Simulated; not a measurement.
Molecule: C$_{6}$H$_{11}$ (charge 0, doublet). It need not be the lowest isomer of its formula. 
Geometry from a B3LYP-D3(BJ)/def2-TZVP optimisation:
```xyz
17

C      2.5919     0.2335     0.8596
C      1.3396     0.6347     0.0865
C      0.4859    -0.5787    -0.3260
C     -0.7276    -0.1942    -1.1038
C     -1.9937    -0.0024    -0.5716
C     -2.3634    -0.1547     0.7472
H      3.1803     1.1077     1.1441
H      2.3330    -0.3060     1.7739
H      3.2319    -0.4193     0.2612
H      0.7241     1.3065     0.6903
H      1.6193     1.1966    -0.8092
H      0.2080    -1.1354     0.5726
H      1.1070    -1.2507    -0.9275
H     -0.5906    -0.0006    -2.1619
H     -2.7690     0.3033    -1.2682
H     -3.3824     0.0207     1.0613
H     -1.6581    -0.4518     1.5113
```
Charge 0, spin multiplicity 2.
Markedly spin-contaminated UHF reference, which strains HF, MP2 and, less, CCSD(T): [CH2]/C=C\CCC.

Quantity: enthalpy of formation at 298 K (from the atomisation energy, B3LYP-D3(BJ)/def2-TZVP harmonic zero-point and thermal terms from the program, and the atoms' enthalpies of formation in the G2/97 table; no spin-orbit terms, and no core term in the frozen-core levels), in kJ/mol. Valence correlation only, unless marked. UHF or UKS for open shells. No spin-orbit coupling. Non-relativistic unless marked X2C. The coupled-cluster limit lacks core correlation, which all-electron functionals hold. CBS(X,Y): correlation extrapolated as X^-3; Hartree-Fock from the larger set. The bracket is a focal-point correction in the basis named.

| level | program | enthalpy of formation at 298 K (kJ/mol) |
|---|---|---|
| HF/cc-pVDZ | unnamed code | 1810.7 |
| r2SCAN/def2-TZVPD | unnamed code | 76.6 |
| PBE0/def2-TZVP | unnamed code | 61.8 |
| BHLYP-D3(BJ)/def2-TZVPD | unnamed code + dftd3 | 231.7 |
| LC-wPBE-D3(BJ)/def2-TZVPD | unnamed code + dftd3 | 71.5 |
| B2PLYP-D4/def2-TZVPD | unnamed code + dftd4 | 161.0 |
| PBE-QIDH/def2-TZVPD | unnamed code | 127.4 |
| RPA@PBE/cc-pVQZ | unnamed code | 470.8 |
| MP2/STO-3G | unnamed code | -62.1 |
| RI-MP2/cc-pVQZ | unnamed code | 127.6 |
| SCS-MP2/cc-pVDZ | unnamed code | 568.3 |
| CCSD(T)/6-31G* | unnamed code | 656.2 |
| X2C-CCSD(T)/cc-pVTZ-DK | unnamed code | 263.4 |
| RI-MP2/CBS(cc-pVTZ,cc-pVQZ)+[CCSD(T)-MP2]/cc-pVDZ | unnamed code | 110.6 |
| RI-MP2/CBS(cc-pVTZ,cc-pVQZ)+[CCSD(T)-MP2]/cc-pVTZ | unnamed code | 111.8 |
